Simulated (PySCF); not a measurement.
Donors bound to B(Cl)3. All species are isolated molecules in the gas phase. One relaxed conformer stands for each flexible species; it need not be the lowest. Strings in code marks are SMILES.

The dipole moment from two functionals at the same geometries (B3LYP-D3(BJ)/def2-SVP), both in PySCF: PBE-D3(BJ)/def2-TZVP and B3LYP-D3(BJ)/def2-TZVP. B3LYP has the VWN-RPA correlation part, as in Gaussian. 

| species | PBE-D3(BJ)/def2-TZVP (D) | B3LYP-D3(BJ)/def2-TZVP (D) |
|---|---|---|
| free Lewis acid (`ClB(Cl)Cl`) | 0.00 | 0.00 |
| adduct with NH3 ([B(Cl)3(NH3)]) | 6.01 | 6.13 |
| free base NH3 (`N`) | 1.75 | 1.78 |
| free base H2O (`O`) | 2.05 | 2.10 |
| adduct with N(CH3)3 ([B(Cl)3(N(CH3)3)]) | 6.33 | 6.54 |
| free base N(CH3)3 (`CN(C)C`) | 0.34 | 0.42 |
| free base O(CH3)2 (`COC`) | 1.09 | 1.19 |
| free base pyridine (`c1ccncc1`) | 2.16 | 2.22 |
| adduct with CH3CN ([B(Cl)3(CH3CN)]) | 9.20 | 9.51 |
| free base CH3OH | 1.59 | 1.67 |

Over these rows, drawn at random from the members with no instability flagged (it was tested for open shells, ions and some series alone), PBE minus B3LYP-D3(BJ): mean -0.10 D, from -0.31 D to 0.00 D.
